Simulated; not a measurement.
System: tetragonal perovskite BaTiO₃ (room-temperature form, which distorts further on cooling). Method: BLYP (plane waves, PAW).

Settings: plane-wave cutoff 520 eV, 8×8×8 k mesh, Fermi–Dirac smearing 0.01 eV, no spin polarisation, scalar-relativistic PAW data made under PBE.

Properties against volume:

Shape and atoms are relaxed at each volume.

| V (Å³/atom) | P (GPa) | direct gap at Γ (eV) | smallest gap on the k mesh (eV) | c (Å) |
|---|---|---|---|---|
| 13.825 | 1.59 | 2.443 | 1.833 | 4.329 |
| 14.113 | 0.55 | 2.495 | 1.835 | 4.440 |
| 14.401 | 0.00 | 2.552 | 1.847 | 4.571 |
| 14.689 | -0.30 | 2.606 | 1.863 | 4.712 |
| 14.977 | -0.71 | 2.644 | 1.872 | 4.847 |

The fundamental gap (1.85 eV at the equilibrium volume, with added k points) lies elsewhere than Γ–Γ.

Note: the cell is over a tenth larger than the published one: BLYP stretches it far too much along c (at equilibrium c is 4.571 Å and a 3.969 Å, while the real crystal is nearly cubic), the false supertetragonality known of GGAs in ferroelectric perovskites, and all rows belong to this overstretched form; the relaxation could not lower the start's symmetry, so the cell can be a saddle point above a distorted one.

Spin–orbit coupling is not included.
